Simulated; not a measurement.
A nudged elastic band was laid between two geometries of FH + H6Si2 (10 atoms, charge 0, multiplicity 1).

Theory: RKS PBE0-D4/6-31G*.

* movable images: 7
* climbing image: yes
* spring: 5.0 eV/Å²
* optimiser: quadratic models (default)
* start path: through a guess of the saddle point
* force threshold: 0.05 eV/Å
* iteration limit: 60
* end points: relaxed

First end point:

```xyz
10
Properties=species:S:1:pos:R:3
Si -0.101 0.287 -0.116
H -0.152 0.431 1.371
H 1.321 0.363 -0.545
H -0.827 1.458 -0.688
Si -1.101 -1.725 -0.781
H -1.726 -2.405 0.391
H -2.185 -1.467 -1.774
H -0.113 -2.650 -1.397
F 1.173 -2.151 1.253
H 0.614 -1.934 1.968
```

Last end point:

```xyz
10
Properties=species:S:1:pos:R:3
Si 0.260 0.146 -0.566
H -0.027 -2.047 2.982
H 1.186 0.308 -1.722
H -0.553 1.388 -0.429
Si -1.128 -1.704 -0.902
H -2.102 -1.873 0.211
H -1.885 -1.468 -2.167
H -0.336 -2.957 -1.052
F 1.153 -0.027 0.775
H 0.333 -1.559 2.552
```

**Question.** Which bonds break or form, and what moves?

**Answer.** Bonds broken: Si1–H2, F9–H10. Bonds formed: Si1–F9, H2–H10. FH + H6Si2 becomes FH5Si2 + H2.

**Question.** What energy profile does the band end with?

**Answer.** It converged. The highest image is number 3 of 0 to 8, 32.6 kcal/mol above the first end and 56.6 kcal/mol above the last; the last end lies 24.0 kcal/mol below the first. Neighbouring images differ by up to 1.8 eV, so the band resolves the path poorly. A vibrational analysis at the climbing image gives one clearly imaginary mode, 1187i cm⁻¹: a first-order saddle point. The orbitals stay closed-shell, which can raise the energy where a bond breaks towards radicals; this wasn't checked here.

```json
{"image": "0", "path coordinate (Å)": "0.00", "energy (kcal/mol)": "0.0", "Si1–H2 (Å)": "1.49", "F9–H10 (Å)": "0.93", "Si1–F9 (Å)": "3.07"}
{"image": "1", "path coordinate (Å)": "0.75", "energy (kcal/mol)": "0.3", "Si1–H2 (Å)": "1.50", "F9–H10 (Å)": "0.93", "Si1–F9 (Å)": "3.03"}
{"image": "2", "path coordinate (Å)": "1.50", "energy (kcal/mol)": "7.1", "Si1–H2 (Å)": "1.52", "F9–H10 (Å)": "0.95", "Si1–F9 (Å)": "2.54"}
{"image": "3", "path coordinate (Å)": "2.24", "energy (kcal/mol)": "32.6", "Si1–H2 (Å)": "1.70", "F9–H10 (Å)": "1.22", "Si1–F9 (Å)": "1.95"}
{"image": "4", "path coordinate (Å)": "3.32", "energy (kcal/mol)": "-8.3", "Si1–H2 (Å)": "2.50", "F9–H10 (Å)": "1.84", "Si1–F9 (Å)": "1.65"}
{"image": "5", "path coordinate (Å)": "4.40", "energy (kcal/mol)": "-22.5", "Si1–H2 (Å)": "3.23", "F9–H10 (Å)": "2.29", "Si1–F9 (Å)": "1.62"}
{"image": "6", "path coordinate (Å)": "5.48", "energy (kcal/mol)": "-23.7", "Si1–H2 (Å)": "3.71", "F9–H10 (Å)": "2.55", "Si1–F9 (Å)": "1.62"}
{"image": "7", "path coordinate (Å)": "6.55", "energy (kcal/mol)": "-23.9", "Si1–H2 (Å)": "4.06", "F9–H10 (Å)": "2.51", "Si1–F9 (Å)": "1.62"}
{"image": "8", "path coordinate (Å)": "7.63", "energy (kcal/mol)": "-24.0", "Si1–H2 (Å)": "4.18", "F9–H10 (Å)": "2.49", "Si1–F9 (Å)": "1.62"}
```

**Question.** What is the geometry of the highest image?

**Answer.** 
```xyz
10
Properties=species:S:1:pos:R:3
Si 0.108 -0.191 0.030
H 0.081 0.125 1.701
H 1.345 0.307 -0.618
H -0.805 1.008 -0.004
Si -1.159 -1.913 -0.900
H -2.042 -2.450 0.176
H -2.022 -1.410 -2.007
H -0.300 -3.022 -1.395
F 1.095 -1.558 1.002
H 0.600 -0.689 1.697
```

The band took 25 iterations and roughly 8 core-minutes.

Run time: 8 min on 1 thread of Arm Neoverse V1, on a shared host, peak memory 0.13 GiB.
